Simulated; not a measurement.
Working through vertical energies of changing the electron count of C4H3Cl, SMILES C#CC(=C)Cl

With the DFT code, driven from Python.

At the Python prompt:
```pycon
>>> import dft as az
>>> BASIS = "cc-pVDZ"
>>> XC = "cam_b3lyp"
>>> def energy_of(molecule, charge=0, unpaired=0):
...     calc = molecule.calculation().basis(gaussian=BASIS).functional(XC)
...     if charge:
...         calc = calc.charge(charge)
...     if unpaired:
...         calc = calc.spin("collinear", total=unpaired)
...     report = calc.run().report
...     if report["published_state_doubts"]:
...         print("  doubts:", report["published_state_doubts"])
...     return report["free_energy_ev"]
...
>>> molecule = (
...     az.Crystal.molecule()
...     .atom("C", (2.0079, -0.4803, 0.4978))
...     .atom("C", (0.9119, -0.0316, 0.2985))
...     .atom("C", (-0.3829, 0.501, 0.064))
...     .atom("C", (-1.3406, -0.2101, -0.5384))
...     .atom("Cl", (-0.688, 2.1158, 0.587))
...     .atom("H", (2.9813, -0.8741, 0.6766))
...     .atom("H", (-1.1626, -1.2269, -0.8725))
...     .atom("H", (-2.327, 0.2062, -0.7129))
... )
>>> # delta-SCF style differences, no relaxation
>>> parent = energy_of(molecule, 0, 0)
>>> cation = energy_of(molecule, 1, 1)
>>> print(f"E(N)   = {parent:.5f} eV")
E(N)   = -16714.85495 eV
>>> print(f"E(N-1) = {cation:.5f} eV  (1 unpaired)")
E(N-1) = -16705.52968 eV  (1 unpaired)
>>> print(f"vertical ionisation energy {cation - parent:.3f} eV")
vertical ionisation energy 9.325 eV
```

At this unrelaxed geometry removing an electron costs 9.33 eV.

What to keep in mind:
- Total energies depend on the basis set; only differences at equal settings carry meaning.
- The geometry is a force-field or estimated start, not a minimum of this method, and the basis set is short of its limit. All parts are taken at fixed geometry, without zero-point energy. At an unrelaxed start these energies can be a whole eV from those at the minimum, and a small affinity can change sign.
- Timing: 8.4 s on 1 thread of Arm Neoverse V2, with other jobs on the host, peak memory 0.31 GiB.
